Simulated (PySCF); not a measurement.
Molecule: SMILES [AlH2-]([NH3+])[F], AlFH5N.

Cartesian coordinates in Å; atom numbers follow the order of the lines, from 1:
```xyz
8

N    -0.979    0.128   -0.029
Al    1.074    0.109    0.120
F     1.237    1.756    0.464
H    -1.400    0.448    0.844
H    -1.275    0.773   -0.764
H    -1.375   -0.788   -0.246
H     1.474   -0.328   -1.365
H     1.276   -0.877    1.362
```

Spin–spin couplings on one PBE0-D3(BJ)/def2-SVP geometry, PySCF 2.14, gas phase, non-relativistic, equivalent pairs averaged; isotopes ²⁷Al, ¹H, ¹⁵N, ¹⁹F; basis pcJ-1.

Question: How do the couplings (Hz) change with the functional? Times are CPU seconds on shared hosts with different chips, so compare them loosely.

Answer: 
```
functional  functions  ¹J(Al2,H7)  ¹J(N1,H4)  ¹J(Al2,F3)  ¹J(N1,Al2)  ²J(F3,H7)  ²J(H7,H8)  ²J(H4,H5)  core-s
        HF        135       318.3      -86.4       -18.5        -3.7       57.6       30.3      -27.3      10
       LDA        135       257.7      -55.5      -377.3         6.4       32.9       26.0       -6.9     8.8
       PBE        135       276.2      -62.5      -351.4         6.0       36.8       28.7       -9.7      16
       KT2        135       319.1      -66.6      -357.9         5.9       40.4       40.2      -15.0      16
     B3LYP        135       303.5      -69.1      -285.2         5.0       44.8       33.7      -12.0     9.3
      PBE0        135       280.7      -65.8      -264.2         4.3       40.8       27.9      -12.1      20
     B97-2        135       293.3      -63.5      -251.6         0.7       40.2       28.1      -11.2      20
 BHandHLYP        135       312.3      -75.4      -188.3         3.1       51.9       35.2      -15.8      21
 CAM-B3LYP        135       299.4      -68.9      -257.6         5.0       44.9       34.1      -12.2      26
```

Hardware for the timed runs behind this: one thread of Arm Neoverse N1 (where recorded). Some machines were shared with other jobs.
